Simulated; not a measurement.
Debugging a relaxed scan of one distance of BH₂OP, SMILES B1OP1 (the Python package of the program (0.2.0)).

Script `run_relaxed_scan.py`:
```python
"""One bond of BH2OP held at set lengths while the rest relaxes."""

import dft as az
import numpy as np

ECUT = "def2-SVP"
XC = "hf"

geometry_ang = [
    ("B", (-0.2964, -0.8004, -0.1193)),
    ("O", (-0.7485, 0.3153, 0.7815)),
    ("P", (0.2311, 1.1382, -0.308)),
    ("H", (-0.609, -1.6165, -0.8561)),
    ("H", (1.4727, 0.8898, 0.4605)),
]
bh2op = az.Crystal.molecule()
for symbol, xyz in geometry_ang:
    bh2op = bh2op.atom(symbol, xyz)

calc = bh2op.calculation().basis(ECUT).functional(XC)
symbols = [site.symbol for site in bh2op.cartesian_sites]
pairs = [(0, 1), (0, 2), (0, 3), (1, 2), (2, 4)]
print("held (A)   E (eV)        ", "  ".join(f"{symbols[i]}{i}-{symbols[j]}{j}" for i, j in pairs))
for length in [1.36, 1.48, 1.6, 1.78, 2.0]:
    rep = calc.relax(constraints=[az.DistanceConstraint((2, 4), at=length)], force_tolerance=0.02, max_steps=60).run(threads=1, backend="cpu").report
    xyz = np.array(rep["positions_ang"])
    print(f"{length:6.2f} {rep['free_energy_ev']:14.5f}  ", "  ".join(f"{np.linalg.norm(xyz[i] - xyz[j]):.3f}" for i, j in pairs))
```

```console
$ python run_relaxed_scan.py
Traceback (most recent call last):
  File "run_relaxed_scan.py", line 20, in <module>
    calc = bh2op.calculation().basis(ECUT).functional(XC)
           ~~~~~~~~~~~~~~~~~~~~~~~~~^^^^^^
  ...
dft.errors.InputError: .basis: cutoff (an energy: a number in eV, or e.g. 30 * az.Ry) is a number, got 'def2-SVP'
```
(Library frames cut from the traceback.)

Why does it end like this?

The fault: the basis name must go under gaussian=. The correction:

```diff
--- before
+++ after
@@ -5,3 +5,3 @@
 
-ECUT = "def2-SVP"
+BASIS = "def2-SVP"
 XC = "hf"
@@ -19,3 +19,3 @@
 
-calc = bh2op.calculation().basis(ECUT).functional(XC)
+calc = bh2op.calculation().basis(gaussian=BASIS).functional(XC)
 symbols = [site.symbol for site in bh2op.cartesian_sites]
```

With that change:

```console
$ python run_relaxed_scan.py
held (A)   E (eV)         B0-O1  B0-P2  B0-H3  O1-P2  P2-H4
DeckWarning: relax.constraints: the input's atoms, or those drawn, lie off the distances that are held; a relaxation that starts there is brought onto them ahead of its first SCF, by positions alone, an atom by 6.06e-2 Å at the most. With the symmetry detection on, the symmetry is detected on the input's atoms as so [...]
  1.36   -12007.10475   1.300  1.881  1.187  1.783  1.360
  1.48   -12007.10593   1.302  1.879  1.187  1.778  1.480
  1.60   -12006.86438   1.303  1.877  1.186  1.774  1.600
  1.78   -12006.28102   1.305  1.873  1.186  1.764  1.780
  2.00   -12005.45245   1.308  1.868  1.185  1.753  2.000
```
(Warnings from the package without file and line, shortened, repeats left out.)

Reading the output:
- Total energies depend on the basis set; only differences at equal settings carry meaning.
- The energies are electronic: no zero-point or thermal terms, and the basis set is short of its limit.
- Run time: 40 s on 1 thread of Arm Neoverse V1, on a shared host, peak memory 0.19 GiB.
